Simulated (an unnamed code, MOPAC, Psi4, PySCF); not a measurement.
System: ethanethiol, C2H6S, charge 0, multiplicity 1. SMILES: CCS
Geometry from a B3LYP-D3(BJ)/def2-TZVP (unnamed code) optimisation:
```xyz
9

C      1.5260     0.6696    -0.0051
C      0.0131     0.8318     0.0111
S     -0.7684    -0.8280    -0.0040
H     -2.0453    -0.4120     0.0134
H     -0.3062     1.3641     0.9064
H     -0.3226     1.3880    -0.8635
H      2.0088     1.6484     0.0036
H      1.8712     0.1133     0.8677
H      1.8548     0.1370    -0.8989
```

Property: vertical ionisation energy to the doublet, in eV. Terms: 6-31G* and kin with 6d, 5d where marked; non-relativistic; valence correlation only; open shells spin-unrestricted; PM7 with its own dispersion and hydrogen-bond terms; no spin-orbit coupling; each state is the SCF solution reached for its charge and spin; dispersion terms only where a functional's name holds one; 6-311+G** with 5d, 6d on Na to Ar in the unnamed code. First-principles rows: single points at B3LYP-D3(BJ) geometries (unnamed code). Semi-empirical rows: differences of heats of formation at the shared geometry for vertical values.

```json
[
 {"level": "AM1", "program": "MOPAC", "vertical ionisation energy to the doublet (eV)": "8.73"},
 {"level": "PM3", "program": "MOPAC", "vertical ionisation energy to the doublet (eV)": "8.97"},
 {"level": "PM6", "program": "MOPAC", "vertical ionisation energy to the doublet (eV)": "8.65"},
 {"level": "PM7", "program": "MOPAC", "vertical ionisation energy to the doublet (eV)": "8.68"},
 {"level": "MNDO", "program": "MOPAC", "vertical ionisation energy to the doublet (eV)": "9.39"},
 {"level": "PBE/6-31G*", "program": "unnamed code", "vertical ionisation energy to the doublet (eV)": "9.05"},
 {"level": "PBE/6-311+G**", "program": "unnamed code", "vertical ionisation energy to the doublet (eV)": "9.13"},
 {"level": "B3LYP/STO-3G", "program": "unnamed code", "vertical ionisation energy to the doublet (eV)": "6.93"},
 {"level": "B3LYP/6-31G*", "program": "unnamed code", "vertical ionisation energy to the doublet (eV)": "9.18"},
 {"level": "M06-2X/6-31G* (5d)", "program": "PySCF", "vertical ionisation energy to the doublet (eV)": "9.32"},
 {"level": "wB97X-D/6-31G*", "program": "Psi4", "vertical ionisation energy to the doublet (eV)": "9.25"},
 {"level": "MP2/6-31G*", "program": "unnamed code", "vertical ionisation energy to the doublet (eV)": "8.88"},
 {"level": "MP2/6-311+G**", "program": "unnamed code", "vertical ionisation energy to the doublet (eV)": "9.03"},
 {"level": "wB97M-V/def2-TZVPD", "program": "unnamed code", "vertical ionisation energy to the doublet (eV)": "9.27"}
]
```

No value to compare with is used here. The 13 habitual levels span 6.93 (B3LYP/STO-3G) to 9.39 eV (MNDO); wB97M-V/def2-TZVPD gives 9.27.

The levels are drawn from those run, B3LYP/6-31G* more often than the rest, none by its result; runs whose electronic state is in doubt are left out.
